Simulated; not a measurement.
Program: an electronic-structure code.

Input file:

```yaml
crystal:
  periodic: [false, false, false]
  atoms:
    - { symbol: "N", position_ang: [0.091491, -0.178705, -2.128666] }
    - { symbol: H, position_ang: [0.820997, -0.193083, -2.93897] }
    - { symbol: H, position_ang: [-0.229913, -1.136227, -1.811871] }
    - { symbol: H, position_ang: [-0.749195, 0.2239, -2.477367] }
    - { symbol: F, position_ang: [0.285865, 0.703802, 3.057452] }
    - { symbol: C, position_ang: [0.049706, 0.334155, 1.752343] }
    - { symbol: F, position_ang: [-1.13115, -0.35809, 1.694037] }
    - { symbol: H, position_ang: [-0.094947, 1.176575, 1.045237] }
    - { symbol: H, position_ang: [0.828952, -0.323934, 1.398729] }
magnetization:
  spin_polarized: true
  initial_magnetization: 1
basis:
  gaussian: { orbitals: def2-SVP }
hamiltonian:
  xc: b3lyp
md:
  timestep: 2.5
  n_steps: 25
  ensemble: nvt_nose_hoover
  temperature: 500.0
  initial_velocities: maxwell_boltzmann
  seed: 536174
  nose_hoover: { tau: 100.0, chain_length: 1 }
scf:
  lower_state_search: "off"
```

Launched with:

```bash
$ dft run input.yaml --threads 1 --pin off --max-ram 2048MiB --backend cpu --events-out ev --progress --plain --runs-dir out
```

What happens when this is run?

The program refused the input.

```
Error: a molecule whose nuclei and cores have a total charge of 36 cannot have a net charge of 0 together with 1 unpaired electrons
```

The B3LYP/def2-SVP dynamics run behind this (9 atoms in its input) lasted 0.04 s of wall time on one thread of AMD EPYC 7B13 (Zen 3). The host was shared, and the program was a development build.
